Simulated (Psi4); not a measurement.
# wB97X-D/6-311++G(2d,2p) (sweep point 8) run of C4H2 (1,3-butadiyne)

What is the vertical electron affinity of C4H2 (1,3-butadiyne) at wB97X-D/6-311++G(2d,2p) (sweep point 8)? 

The results are computed with Psi4 1.11.

### Step 1. Starting point

C4H2: 6 atoms, total charge 0, spin state singlet. As SMILES, `C#CC#C`. The coordinates come from a PBE0-D4/def2-TZVP relaxation.

Bond lengths: C1–C2 1.205 Å, C2–C3 1.364 Å, C3–C4 1.205 Å, C1–H5 1.064 Å, C4–H6 1.064 Å. Angles: C1–C2–C3 180.0°, C2–C3–C4 180.0°, C2–C1–H5 180.0°, C3–C4–H6 180.0°.

### Step 2. The energy at wB97X-D/6-311++G(2d,2p) (sweep point 8)

run.py reads:

```python
import psi4

psi4.set_memory(1600000000)
psi4.set_num_threads(1)
psi4.set_output_file('run.log', False)

geom = psi4.geometry("""
0 1
C      1.419140    -1.102190     0.574700
C      0.512970    -0.398530     0.207720
C     -0.513080     0.398350    -0.207780
C     -1.419150     1.102170    -0.574710
H      2.219890    -1.723930     0.898960
H     -2.219770     1.724120    -0.898890
symmetry c1
""")

psi4.set_options(dict(basis='6-311++G(2d,2p)', reference='rks', puream=True, scf_type='pk', dft_radial_points=99, dft_spherical_points=590))

E, wfn = psi4.energy("wb97x-d", return_wfn=True)
print(f'wb97x-d energy: {E:.10f} Eh')
for k, v in sorted(psi4.core.scalar_variables().items()):
    print(f'{k:45s} {v:18.10f}')
```

Launch:

```sh
$ python run.py
```

run.log:

```text
[...]
  Running in c1 symmetry.
[...]
  Nuclear repulsion =   77.394978153830465
[...]
  Multiplicity = 1
[...]
  Nalpha       = 13
  Nbeta        = 13
[...]
    Number of basis functions: 128
[...]
   @RKS iter   1:  -153.31067047922457   -1.00682e+00   4.38447e-03 DIIS/ADIIS
[...]
   @RKS iter   7:  -153.46201011371238   -3.96144e-08   3.29648e-07 DIIS
[...]
    Orbital Energies [Eh]
    ---------------------
    Doubly Occupied:
       1A    -10.318756     2A    -10.318097     3A    -10.308926
       4A    -10.308906     5A     -0.912871     6A     -0.852901
       7A     -0.732309     8A     -0.633908     9A     -0.610412
      10A     -0.452182    11A     -0.452182    12A     -0.348797
      13A     -0.348797
[...]
  @RKS Final Energy:  -153.46201011371238
   => Energetics <=
    Nuclear Repulsion Energy =             77.3949781538304649
    One-Electron Energy =                -358.0855007341467058
    Two-Electron Energy =                 142.5704442212872891
    DFT Exchange-Correlation Energy =     -15.3412158521822342
    Empirical Dispersion Energy =          -0.0007159025011444
    VV10 Nonlocal Energy =                  0.0000000000000000
    Total Energy =                       -153.4620101137123811
[...]
 Multipole Moments:
 ------------------------------------------------------------------------------------
     Multipole            Electronic (a.u.)      Nuclear  (a.u.)        Total (a.u.)
 ------------------------------------------------------------------------------------
 L = 1.  Multiply by 2.5417464519 to convert [e a0] to [Debye]
 Dipole X            :         -0.0001936            0.0003054            0.0001118
 Dipole Y            :         -0.0000620            0.0000998            0.0000378
 Dipole Z            :          0.0000021           -0.0000018            0.0000003
 Magnitude           :                                                    0.0001180
[...]
```

On the terminal:

```text
wb97x-d energy: -153.4620101137 Eh
CURRENT ENERGY                                   -153.4620101137
CURRENT REFERENCE ENERGY                         -153.4620101137
DD SOLVATION ENERGY                                 0.0000000000
DFT FUNCTIONAL TOTAL ENERGY                      -153.4612942112
DFT TOTAL ENERGY                                 -153.4620101137
DFT VV10 ENERGY                                     0.0000000000
DFT XC ENERGY                                     -15.3412158522
DISPERSION CORRECTION ENERGY                       -0.0007159025
GRID ELECTRONS ALPHA                               13.0000000077
GRID ELECTRONS BETA                                13.0000000077
GRID ELECTRONS TOTAL                               26.0000000155
NUCLEAR REPULSION ENERGY                           77.3949781538
ONE-ELECTRON ENERGY                              -358.0855007341
PCM POLARIZATION ENERGY                             0.0000000000
PE ENERGY                                           0.0000000000
SCF ITERATION ENERGY                             -153.4620101137
SCF ITERATIONS                                      7.0000000000
SCF TOTAL ENERGY                                 -153.4620101137
TWO-ELECTRON ENERGY                               142.5704442213
WB97X-D DISPERSION CORRECTION ENERGY               -0.0007159025
XC GRID RADIAL POINTS                              99.0000000000
XC GRID SPHERICAL POINTS                          590.0000000000
XC GRID TOTAL POINTS                           339036.0000000000
```

Wall time 16 s (1 thread of Intel Xeon 6975P-C (Granite Rapids), shared host); peak memory 1.1 GiB.

### Step 3. The doublet anion at the same level

run.py reads:

```python
import psi4

psi4.set_memory(1600000000)
psi4.set_num_threads(1)
psi4.core.set_output_file('psi4.out', False)

m = psi4.geometry("""
-1 2
C      1.419140    -1.102190     0.574700
C      0.512970    -0.398530     0.207720
C     -0.513080     0.398350    -0.207780
C     -1.419150     1.102170    -0.574710
H      2.219890    -1.723930     0.898960
H     -2.219770     1.724120    -0.898890
symmetry c1
""")

psi4.set_options({
    'basis': '6-311++G(2d,2p)',
    'reference': 'uks',
    'puream': True,
    'scf_type': 'pk',
    'dft_radial_points': 99,
    'dft_spherical_points': 590,
    'maxiter': 100,
})

E = psi4.energy("wb97x-d", molecule=m)
print(f'wb97x-d energy: {E:.10f} Eh')
```

Launch:

```sh
$ python run.py
```

psi4.out:

```text
[...]
  Running in c1 symmetry.
[...]
  Nuclear repulsion =   77.394978153830465
[...]
  Multiplicity = 2
[...]
  Nalpha       = 14
  Nbeta        = 13
[...]
    Number of basis functions: 128
[...]
   @UKS iter   1:  -153.09054783430545   -7.86699e-01   5.96616e-03 DIIS/ADIIS
[...]
   @UKS iter  10:  -153.42354761905406   -7.45771e-07   8.78862e-07 DIIS
[...]
   @S^2 Observed:                7.571681173E-01
[...]
    Orbital Energies [Eh]
    ---------------------
    Alpha Occupied:
       1A    -10.092713     2A    -10.092015     3A    -10.076368
       4A    -10.076345     5A     -0.693823     6A     -0.636370
       7A     -0.514669     8A     -0.421667     9A     -0.393880
      10A     -0.246992    11A     -0.237696    12A     -0.151679
      13A     -0.137017    14A      0.045983
    Alpha Virtual:
      15A      0.145491    16A      0.146770    17A      0.215670
      18A      0.228357    19A      0.236332    20A      0.247550
      21A      0.262110    22A      0.265360    23A      0.272140
      24A      0.297193    25A      0.297465    26A      0.328932
[...]
  @UKS Final Energy:  -153.42354761905406
   => Energetics <=
    Nuclear Repulsion Energy =             77.3949781538304649
    One-Electron Energy =                -363.7628040930239877
    Two-Electron Energy =                 148.4025923063989296
    DFT Exchange-Correlation Energy =     -15.4575980837583487
    Empirical Dispersion Energy =          -0.0007159025011444
    VV10 Nonlocal Energy =                  0.0000000000000000
    Total Energy =                       -153.4235476190540624
[...]
 Multipole Moments:
 ------------------------------------------------------------------------------------
     Multipole            Electronic (a.u.)      Nuclear  (a.u.)        Total (a.u.)
 ------------------------------------------------------------------------------------
 L = 1.  Multiply by 2.5417464519 to convert [e a0] to [Debye]
 Dipole X            :         -0.0002750            0.0003054            0.0000304
 Dipole Y            :         -0.0001629            0.0000998           -0.0000632
 Dipole Z            :         -0.0000348           -0.0000018           -0.0000366
 Magnitude           :                                                    0.0000791
[...]
```

Standard output:

```text
wb97x-d energy: -153.4235476191 Eh
```

Run time: 28 s. Hardware: 1 thread of Intel Xeon 6975P-C (Granite Rapids), shared host; peak memory 1.1 GiB.

### Step 4. Summary of results

At wB97X-D/6-311++G(2d,2p) (sweep point 8):

```
                                         quantity          value
                       singlet C4H2: total energy  -153.46201 Eh
                      singlet C4H2: dipole moment         0.00 D
                        singlet C4H2: HOMO energy       -9.49 eV
                        singlet C4H2: LUMO energy        0.80 eV
                      singlet C4H2: HOMO–LUMO gap       10.29 eV
                  singlet C4H2: dispersion energy   -1.88 kJ/mol
                      doublet anion: total energy  -153.42355 Eh
doublet anion: HOMO energy (highest over α and β)        1.25 eV
 doublet anion: LUMO energy (lowest over α and β)        3.96 eV
                 doublet anion: dispersion energy   -1.88 kJ/mol
                              doublet anion: ⟨S²⟩          0.757
vertical electron affinity (to the doublet anion)      -1.047 eV
```

In words: The anion lies 1.05 eV (101 kJ/mol) above the neutral: the electron isn't bound at this level, and such a value depends on the basis. The HOMO (doublet anion) lies at positive energy, 1.25 eV; only total energies tell whether the electron is bound.
